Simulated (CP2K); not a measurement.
# triplet C3H6: levels of theory compared

Wanted: a comparison of 4 runs (UHF/3-21G, AM1, PM3, PM6) of triplet C3H6. 

The calculation is run with CP2K 2026.2.

## (1) Starting point

The species is C3H6 (9 atoms), meant as a triplet with charge 0. SMILES of the parent species: `C=CC`. Geometry: relaxed at PBE0-D4/def2-TZVP. That shape belongs to the parent species and isn't relaxed for this state.

Bond lengths: C1–C2 1.325 Å, C2–C3 1.490 Å, C1–H4 1.086 Å, C1–H5 1.084 Å, C2–H6 1.088 Å, C3–H7 1.095 Å, C3–H8 1.095 Å, C3–H9 1.092 Å. Some angles: C1–C2–C3 125.1°, C1–C2–H6 118.7°, C3–C2–H6 116.2°, C2–C1–H4 121.4°, C2–C1–H5 121.6°, C2–C3–H7 111.0°, C2–C3–H8 111.0°, C2–C3–H9 111.5°, H4–C1–H5 117.0°, H7–C3–H8 106.6°.

## (2) The energy at UHF/3-21G (run 1)

gas.inp reads:

```
&GLOBAL
 PROJECT_NAME gas
 RUN_TYPE ENERGY
 PRINT_LEVEL MEDIUM
&END GLOBAL

&FORCE_EVAL
 METHOD Quickstep
 &DFT
  BASIS_SET_FILE_NAME ./3_21g.basis
  POTENTIAL_FILE_NAME POTENTIAL
  CHARGE 0
  MULTIPLICITY 3
  LSD T
  &QS
   METHOD GAPW
   EPS_DEFAULT 1.0E-10
  &END QS
  &MGRID
   CUTOFF 280
   REL_CUTOFF 50
   NGRIDS 4
  &END MGRID
  &POISSON
   PERIODIC NONE
   POISSON_SOLVER MULTIPOLE
  &END POISSON
  &SCF
   SCF_GUESS ATOMIC
   EPS_SCF 1.0E-06
   MAX_SCF 40
   &OT ON
    MINIMIZER DIIS
    PRECONDITIONER FULL_SINGLE_INVERSE
   &END OT
   &OUTER_SCF
    EPS_SCF 1.0E-06
    MAX_SCF 10
   &END OUTER_SCF
  &END SCF
  &XC
   &XC_FUNCTIONAL NONE
   &END XC_FUNCTIONAL
   &HF
    FRACTION 1
    &SCREENING
     EPS_SCHWARZ 1.0E-10
     SCREEN_ON_INITIAL_P F
    &END SCREENING
    &INTERACTION_POTENTIAL
     POTENTIAL_TYPE COULOMB
    &END INTERACTION_POTENTIAL
    &MEMORY
     MAX_MEMORY 1050
    &END MEMORY
   &END HF
  &END XC
  &PRINT
   &MOMENTS
    PERIODIC F
    REFERENCE COM
    MAX_MOMENT 1
   &END MOMENTS
   &MO_CUBES
    NLUMO 5
    NHOMO -1
    WRITE_CUBE F
   &END MO_CUBES
   &LOWDIN ON
   &END LOWDIN
   &HIRSHFELD OFF
   &END HIRSHFELD
  &END PRINT
 &END DFT
 &SUBSYS
  &CELL
   ABC [angstrom] 10.4 9.6 9.8
   PERIODIC NONE
  &END CELL
  &COORD
   SCALED T
   C    0.40940385   0.57206771   0.44339286
   C    0.53315385   0.54208854   0.45694388
   C    0.58962500   0.45772396   0.56957653
   H    0.33869231   0.53546354   0.51661735
   H    0.37420192   0.63411979   0.35890306
   H    0.60040385   0.58117188   0.38093367
   H    0.63930769   0.36588021   0.52956633
   H    0.66130769   0.51782812   0.62635204
   H    0.51589423   0.42277604   0.64109694
  &END COORD
  &KIND C
   BASIS_SET 3-21G
   POTENTIAL ALL
   LEBEDEV_GRID 194
   RADIAL_GRID 100
  &END KIND
  &KIND H
   BASIS_SET 3-21G
   POTENTIAL ALL
   LEBEDEV_GRID 194
   RADIAL_GRID 100
  &END KIND
 &END SUBSYS
&END FORCE_EVAL
```

On the command line:

```
OMP_NUM_THREADS=1 cp2k.psmp gas.inp > gas.out
```

Output:

```text
CP2K| version string:                                       CP2K version 2026.2
[...]
 GLOBAL| Method name                                                        CP2K
[...]
 GLOBAL| Run type                                                         ENERGY
[...]
 DFT| Spin unrestricted (spin-polarized) Kohn-Sham calculation               UKS
 DFT| Multiplicity                                                             3
[...]
 DFT| Charge                                                                   0
[...]
 QS| Method:                                                                GAPW
[...]
 QS| Density cutoff [a.u.]:                                                140.0
[...]
 QS| Relative density cutoff [a.u.]:                                        25.0
[...]
                             - Atoms:                                          9
[...]
                             - Spherical basis functions:                     39
[...]
 Number of electrons:                                                         13
[...]
     1 OT DIIS     0.80E-01    0.4     0.36757056      -110.3560281895 -1.10E+02
[...]
     3 OT DIIS     0.80E-01    0.4     0.00000097      -116.0957011636 -1.16E-09
  *** SCF run converged in     3 steps ***
[...]
  Overlap energy of the core charge distribution:               0.00001096532753
  Self energy of the core charge distribution:                -95.80108361036999
  Core Hamiltonian energy:                                    -18.34681681835928
  Hartree energy:                                              39.96727746360861
  Exchange-correlation energy:                                  0.00000000000000
  Hartree-Fock Exchange energy:                               -17.55308985925496
[...]
                     Mulliken Population Analysis
 #  Atom  Element  Kind  Atomic population (alpha,beta) Net charge  Spin moment
       1     C        1         3.650488     2.906215    -0.556703     0.744274
       2     C        1         3.538284     2.919635    -0.457920     0.618649
       3     C        1         3.359071     3.187699    -0.546770     0.171372
       4     H        2         0.414718     0.340191     0.245091     0.074527
       5     H        2         0.394646     0.385764     0.219589     0.008882
       6     H        2         0.467667     0.147531     0.384802     0.320136
       7     H        2         0.391672     0.386567     0.221762     0.005105
       8     H        2         0.392046     0.386947     0.221007     0.005099
       9     H        2         0.391407     0.339450     0.269142     0.051957
 # Total charge and spin       13.000000    11.000000    -0.000000     2.000000
[...]
  Dipole moment [Debye]
    X=  0.1508283E+01 Y= -0.5358650E+00 Z=  0.4587760E+00  Total=      1.6650962
[...]
 HOMO - LUMO gap [eV] :    4.364602
 ENERGY| Total FORCE_EVAL ( QS ) energy [hartree]           -116.095701163604986
[...]
```

It took 76 s on 1 thread of Arm Neoverse V1, shared host; peak memory 0.53 GiB.

## (3) The energy at AM1 (run 2)

molecule.xyz reads:

```xyz
9

C     -1.129400     0.554100    -0.580200
C      0.157600     0.266300    -0.447400
C      0.744900    -0.543600     0.656400
H     -1.864800     0.202700     0.137400
H     -1.495500     1.149800    -1.408200
H      0.857000     0.641500    -1.192300
H      1.261600    -1.425300     0.264300
H      1.490400     0.033400     1.212800
H     -0.021900    -0.879100     1.357300
```

job.inp reads:

```
&GLOBAL
  PROJECT_NAME job
  RUN_TYPE ENERGY
  PRINT_LEVEL MEDIUM
&END

&FORCE_EVAL
  METHOD QS
  &DFT
    CHARGE 0
    MULTIPLICITY 3
    UKS T
    &QS
      METHOD AM1
      EPS_DEFAULT 1.0E-10
      &SE
        &COULOMB
          CUTOFF [angstrom] 50
          RC_RANGE [angstrom] 0
        &END
        &EXCHANGE
          CUTOFF [angstrom] 50
          RC_RANGE [angstrom] 0
        &END
      &END
    &END
    &POISSON
      PERIODIC NONE
      POISSON_SOLVER ANALYTIC
    &END
    &SCF
      SCF_GUESS ATOMIC
      EPS_SCF 1.0E-07
      MAX_SCF 30
      &OT ON
        MINIMIZER DIIS
        PRECONDITIONER FULL_ALL
      &END
      &OUTER_SCF
        EPS_SCF 1.0E-07
        MAX_SCF 8
      &END
    &END
    &PRINT
      &MOMENTS
        PERIODIC F
        REFERENCE COM
        MAX_MOMENT 1
      &END
      &MO_CUBES
        NLUMO 3
        NHOMO -1
        WRITE_CUBE F
      &END
      &HIRSHFELD OFF
      &END
    &END
  &END
  &SUBSYS
    &CELL
      ABC [angstrom] 15.4 14.6 14.8
      PERIODIC NONE
    &END
    &TOPOLOGY
      COORD_FILE_NAME molecule.xyz
      COORD_FILE_FORMAT XYZ
      &CENTER_COORDINATES
      &END
    &END
  &END
&END
```

On the command line:

```
OMP_NUM_THREADS=1 cp2k.psmp job.inp > job.out
```

Output:

```text
CP2K| version string:                                       CP2K version 2026.2
[...]
 GLOBAL| Method name                                                        CP2K
[...]
 GLOBAL| Run type                                                         ENERGY
[...]
                             - Atoms:                                          9
[...]
                             - Spherical basis functions:                     18
[...]
 Number of electrons:                                                         10
[...]
     1 OT DIIS     0.15E+00    0.0     0.25463006       -13.0334307484 -1.30E+01
[...]
    27 OT DIIS     0.15E+00    0.0     0.00000008       -17.0434068793 -1.97E-11
  *** SCF run converged in    27 steps ***
  Core-core repulsion energy [eV]:                            922.67280329670655
  Core Hamiltonian energy [eV]:                              -701.27132930924745
  Two-electron integral energy [eV]:                        -1370.35232160522787
  Electronic energy [eV]:                                   -1386.44749011186150
  Total energy [eV]:                                         -463.77468681515484
  Atomic reference energy [eV]:                               466.61355583944953
  Heat of formation [kcal/mol]:                                65.46588011009356
[...]
 SE_DIPOLE| Moment [Debye]         -0.22902349       0.16792372      -0.20330447
 SE_DIPOLE| Derivative [a.u.]       0.00000000       0.00000000       0.00000000
 *** WARNING in qs_scf_post_se.F:140 :: Printing of MO cube files not ***
 *** implemented for Semi-Empirical method.                           ***
 ENERGY| Total FORCE_EVAL ( QS ) energy [hartree]            -17.043406879265099
[...]
```

Run time: 1.1 s. Hardware: 1 thread of Arm Neoverse V1, shared host.

## (4) A single-point energy at PM3 (run 3)

molecule.inp reads:

```
&GLOBAL
   PROJECT molecule
   RUN_TYPE ENERGY
   PRINT_LEVEL MEDIUM
&END GLOBAL
&FORCE_EVAL
   METHOD QS
   &DFT
      CHARGE 0
      MULTIPLICITY 3
      LSD T
      &QS
         METHOD PM3
         EPS_DEFAULT 1.0E-10
         &SE
            &COULOMB
               CUTOFF [angstrom] 50
               RC_RANGE [angstrom] 0
            &END COULOMB
            &EXCHANGE
               CUTOFF [angstrom] 50
               RC_RANGE [angstrom] 0
            &END EXCHANGE
         &END SE
      &END QS
      &POISSON
         PERIODIC NONE
         POISSON_SOLVER ANALYTIC
      &END POISSON
      &SCF
         SCF_GUESS ATOMIC
         EPS_SCF 1.0E-06
         MAX_SCF 80
         &DIAGONALIZATION
            ALGORITHM STANDARD
         &END DIAGONALIZATION
         &MIXING
            METHOD DIRECT_P_MIXING
            ALPHA 0.4
         &END MIXING
      &END SCF
      &PRINT
         &MOMENTS
            PERIODIC F
            REFERENCE COM
            MAX_MOMENT 1
         &END MOMENTS
         &MO ON
            ENERGIES T
            OCCUPATION_NUMBERS T
            NDIGITS 6
            &EACH
               QS_SCF 0
            &END EACH
            ADD_LAST NUMERIC
         &END MO
         &HIRSHFELD OFF
         &END HIRSHFELD
      &END PRINT
   &END DFT
   &SUBSYS
      &CELL
         ABC [angstrom] 11.4 10.6 10.8
         PERIODIC NONE
      &END CELL
      &COORD
         UNIT bohr
         C     -2.1342567     1.0470972    -1.0964191
         C      0.2978208     0.5032341    -0.8454635
         C      1.4076570    -1.0272551     1.2404162
         H     -3.5239613     0.3830475     0.2596484
         H     -2.8260854     2.1728071    -2.6611123
         H      1.6194953     1.2122593    -2.2531205
         H      2.3840785    -2.6934266     0.4994546
         H      2.8164478     0.0631169     2.2918598
         H     -0.0413850    -1.6612582     2.5649253
      &END COORD
      &TOPOLOGY
         &CENTER_COORDINATES
         &END CENTER_COORDINATES
      &END TOPOLOGY
   &END SUBSYS
&END FORCE_EVAL
```

On the command line:

```
OMP_NUM_THREADS=1 cp2k.psmp -i molecule.inp -o molecule.out
```

Output:

```text
CP2K| version string:                                       CP2K version 2026.2
[...]
 GLOBAL| Method name                                                        CP2K
[...]
 GLOBAL| Run type                                                         ENERGY
[...]
                             - Atoms:                                          9
[...]
                             - Spherical basis functions:                     18
[...]
 Number of electrons:                                                         10
[...]
     1 P_Mix/Diag. 0.40E+00    0.0     0.37482753       -10.9257605394 -1.09E+01
[...]
    49 DIIS/Diag.  0.63E-06    0.0     0.00000057       -16.2487263152 -8.29E-11
  *** SCF run converged in    49 steps ***
  Core-core repulsion energy [eV]:                            913.27172228581048
  Core Hamiltonian energy [eV]:                              -647.85132554373422
  Two-electron integral energy [eV]:                        -1415.14145136858997
  Electronic energy [eV]:                                   -1355.42205122802898
  Total energy [eV]:                                         -442.15032894221861
  Atomic reference energy [eV]:                               447.91728883944955
  Heat of formation [kcal/mol]:                               132.98926509145267
[...]
 SE_DIPOLE| Moment [Debye]         -0.11993476       0.13299559      -0.17549100
 SE_DIPOLE| Derivative [a.u.]       0.00000000       0.00000000       0.00000000
 ENERGY| Total FORCE_EVAL ( QS ) energy [hartree]            -16.248726315170007
[...]
```

It took 0.32 s on 1 thread of Arm Neoverse V1, shared host.

## (5) The energy at PM6 (run 4)

molecule.xyz is that of step 3.

gas.inp reads:

```
&FORCE_EVAL
   METHOD Quickstep
   &DFT
      CHARGE 0
      MULTIPLICITY 3
      UKS T
      &QS
         METHOD PM6
         EPS_DEFAULT 1.0E-10
         &SE
            &COULOMB
               CUTOFF [angstrom] 50
               RC_RANGE [angstrom] 0
            &END
            &EXCHANGE
               CUTOFF [angstrom] 50
               RC_RANGE [angstrom] 0
            &END
         &END
      &END
      # cluster boundary conditions
      &POISSON
         PERIODIC NONE
         POISSON_SOLVER ANALYTIC
      &END
      &SCF
         SCF_GUESS ATOMIC
         EPS_SCF 1.0E-06
         MAX_SCF 100
         &DIAGONALIZATION
            ALGORITHM STANDARD
         &END
         &MIXING
            METHOD DIRECT_P_MIXING
            ALPHA 0.4
         &END
      &END
      # extra output
      &PRINT
         &MOMENTS
            PERIODIC F
            REFERENCE COM
            MAX_MOMENT 1
         &END
         &MO ON
            ENERGIES T
            OCCUPATION_NUMBERS T
            NDIGITS 6
            &EACH
               QS_SCF 0
            &END
            ADD_LAST NUMERIC
         &END
         &HIRSHFELD OFF
         &END
      &END
   &END
   # structure
   &SUBSYS
      &CELL
         ABC [angstrom] 19.4 18.6 18.8
         PERIODIC NONE
      &END
      &TOPOLOGY
         COORD_FILE_NAME molecule.xyz
         COORD_FILE_FORMAT XYZ
         &CENTER_COORDINATES
         &END
      &END
   &END
&END
&GLOBAL
   PROJECT_NAME gas
   RUN_TYPE ENERGY
   PRINT_LEVEL MEDIUM
&END
```

On the command line:

```
OMP_NUM_THREADS=1 cp2k.psmp gas.inp > gas.out
```

Output:

```text
CP2K| version string:                                       CP2K version 2026.2
[...]
 GLOBAL| Method name                                                        CP2K
[...]
 GLOBAL| Run type                                                         ENERGY
[...]
                             - Atoms:                                          9
[...]
                             - Spherical basis functions:                     18
[...]
 Number of electrons:                                                         10
[...]
     1 P_Mix/Diag. 0.40E+00    0.0     0.36755068       -10.9122573839 -1.09E+01
[...]
    14 DIIS/Diag.  0.35E-06    0.0     0.00000095       -16.3955177109 -1.69E-10
  *** SCF run converged in    14 steps ***
  Core-core repulsion energy [eV]:                            956.40956035144018
  Core Hamiltonian energy [eV]:                              -707.12661155426838
  Two-electron integral energy [eV]:                        -1390.85534951354953
  Electronic energy [eV]:                                   -1402.55428631104314
  Total energy [eV]:                                         -446.14472595960297
  Atomic reference energy [eV]:                               448.87409983944946
  Heat of formation [kcal/mol]:                                62.94086189412745
[...]
 SE_DIPOLE| Moment [Debye]         -0.22537228       0.22938319      -0.29877535
 SE_DIPOLE| Derivative [a.u.]       0.00000000       0.00000000       0.00000000
 ENERGY| Total FORCE_EVAL ( QS ) energy [hartree]            -16.395517710949093
[...]
```

Wall time 0.26 s (1 thread of Arm Neoverse V1, shared host).

## (6) Overview of the runs

| run | level | scheme | SCF convergence threshold | SCF iteration cap | energy (Eh) | dipole moment (D) | HOMO energy (eV) | wall time |
| --- | --- | --- | --- | --- | --- | --- | --- | --- |
| 1 | UHF/3-21G | GAPW | 1e-06 | 40 | -116.095701 | 1.67 | -4.38 | 76 s |
| 2 | AM1 | – | 1e-07 | 30 | -17.043407 | 0.35 | – | 1.1 s |
| 3 | PM3 | – | 1e-06 | 80 | -16.248726 | 0.25 | -4.83 | 0.32 s |
| 4 | PM6 | – | 1e-06 | 100 | -16.395518 | 0.44 | -7.69 | 0.26 s |

## (7) What came out

| quantity | value |
| --- | --- |
| run 4: total energy | -16.39552 Eh |
| run 4: dipole moment | 0.44 D |
| run 4: HOMO energy (highest over α and β) | -7.69 eV |
| run 4: heat of formation | 62.9 kcal/mol |

What this shows: The dipole moment runs from 0.25 D (PM3) to 1.67 D (UHF/3-21G). A spread this wide suggests that the runs stand on different electronic states. All runs together took 78 s, the longest 76 s.
